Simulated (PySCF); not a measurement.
# PBE/cc-pVTZ run of OF2 (oxygen difluoride)

What is the vertical ionisation energy of OF2 (oxygen difluoride) at PBE/cc-pVTZ? 

The results are computed with PySCF 2.14.0.

1 further run of the same task is left out (set aside as unsound or not needed).

### Step 1. The system as given

OF2: 3 atoms, total charge 0, spin state singlet. SMILES: `FOF`. The coordinates come from a GFN2-xTB relaxation.

Bond lengths: F1–O2 1.366 Å, O2–F3 1.366 Å. Angles: F1–O2–F3 106.0°.

### Step 2. The energy at PBE/cc-pVTZ

input.py reads:

```python
from pyscf import gto, dft

system = gto.M(
    atom='''
F    0.956190  -0.330530   0.490900
O    0.000730   0.544900   0.060070
F   -0.956920  -0.214370  -0.550970
''',
    charge=0,
    basis='cc-pvtz',
    max_memory=1860,
    verbose=3,
)

mf = dft.RKS(system, xc='pbe')
mf.conv_tol = 1e-10
mf.grids.level = 5
mf.kernel()
if not mf.converged:
    mf = mf.newton().run(mf.mo_coeff, mf.mo_occ)

etot = mf.e_tot
print('E(%s) = %.9f' % ('PBE', etot))
```

Started as:

```console
OMP_NUM_THREADS=1 python input.py
```

Output:

```text
converged SCF energy = -274.52349600148
E(PBE) = -274.523496001
```

Wall time 7.5 s (1 thread of Arm Neoverse V2, shared host); peak memory 0.43 GiB.

### Step 3. The doublet cation, same level

job.py reads:

```python
from pyscf import gto, dft

mol = gto.Mole()
mol.atom = [
    ('F', (0.956190, -0.330530, 0.490900)),
    ('O', (0.000730, 0.544900, 0.060070)),
    ('F', (-0.956920, -0.214370, -0.550970)),
]
mol.charge = 1
mol.max_memory = 1860
mol.spin = 1
mol.basis = 'cc-pvtz'
mol.verbose = 3
mol.build()

mf = dft.UKS(mol)
mf.xc = 'pbe'
mf.conv_tol = 1e-10
mf.grids.level = 5
mf.kernel()
if not mf.converged:
    mf = mf.newton().run(mf.mo_coeff, mf.mo_occ)

etot = mf.e_tot
print('E(%s) = %.9f' % ('PBE', etot))
```

Started as:

```console
OMP_NUM_THREADS=1 python job.py
```

Output:

```text
converged SCF energy = -274.071419732664  <S^2> = 0.75152229  2S+1 = 2.0015217
E(PBE) = -274.071419733
```

It took 15 s on 1 thread of Arm Neoverse V2, shared host; peak memory 0.44 GiB.

### Step 4. Summary of results

At PBE/cc-pVTZ:

| quantity | value |
| --- | --- |
| singlet OF2: total energy | -274.52350 Eh |
| singlet OF2: dipole moment | 0.16 D |
| singlet OF2: HOMO energy | -7.09 eV |
| singlet OF2: LUMO energy | -3.16 eV |
| singlet OF2: HOMO–LUMO gap | 3.93 eV |
| doublet cation: total energy | -274.07142 Eh |
| doublet cation: HOMO energy (highest over α and β) | -19.17 eV |
| doublet cation: LUMO energy (lowest over α and β) | -17.52 eV |
| doublet cation: ⟨S²⟩ | 0.752 |
| vertical ionisation energy (to the doublet cation) | 12.302 eV |

What this shows: The vertical ionisation energy comes to 12.30 eV (1187 kJ/mol). The negative HOMO energy of the first species, 7.09 eV, lies 5.21 eV below that difference. Mulliken charges (doublet cation) run from +0.26 on F3 to +0.49 on O2; they depend strongly on the basis.
